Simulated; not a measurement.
Reaction: C2H4Cl (SMILES Cl[CH]C, doublet) → C2H4Cl (SMILES [CH2]CCl, doublet)
Each species at its own B3LYP-D3(BJ)/def2-TZVP minimum.

Total energies in hartree. UHF or UKS for unpaired electrons; spin-orbit terms are left out. Cores are frozen in correlated methods. No relativity.

```csv
species,HF/cc-pV(T+d)Z,CCSD(T)/cc-pV(T+d)Z,HF/cc-pV(Q+d)Z,CCSD(T)/cc-pV(Q+d)Z,CCSD(T)/cc-pV(D+d)Z,CCSDT(Q)/cc-pV(D+d)Z
"1: C2H4Cl (SMILES C[CH]Cl, doublet)",-537.57109,-538.14570,-537.57990,-538.19233,-537.98845,-537.99019
"2: C2H4Cl (SMILES [CH2]CCl, doublet)",-537.56679,-538.13897,-537.57552,-538.18557,-537.98044,-537.98222
```

### Question
Work out the isomerisation energy (0 K, harmonic B3LYP-D3(BJ) zero-point energies) in kcal/mol: take Hartree-Fock from cc-pV(Q+d)Z, extrapolate the CCSD(T) correlation energy as X^-3 (X = 3, 4), and add CCSDT(Q) - CCSD(T) in cc-pV(D+d)Z. The further terms named in the bracket sum to +0.00035 hartree. 1 hartree = 627.51 kcal/mol.

### Answer

Species 1: correlation (64·(-0.61243) - 27·(-0.57461))/37 = -0.64003; step -0.00174; E1 = -537.57990 + (-0.64003) + (-0.00174) = -538.22167
Species 2: correlation (64·(-0.61005) - 27·(-0.57218))/37 = -0.63768; step -0.00178; E2 = -537.57552 + (-0.63768) + (-0.00178) = -538.21498
-1·E1 +1·E2 +0.00035 = 0.00704 hartree = 4.4 kcal/mol.
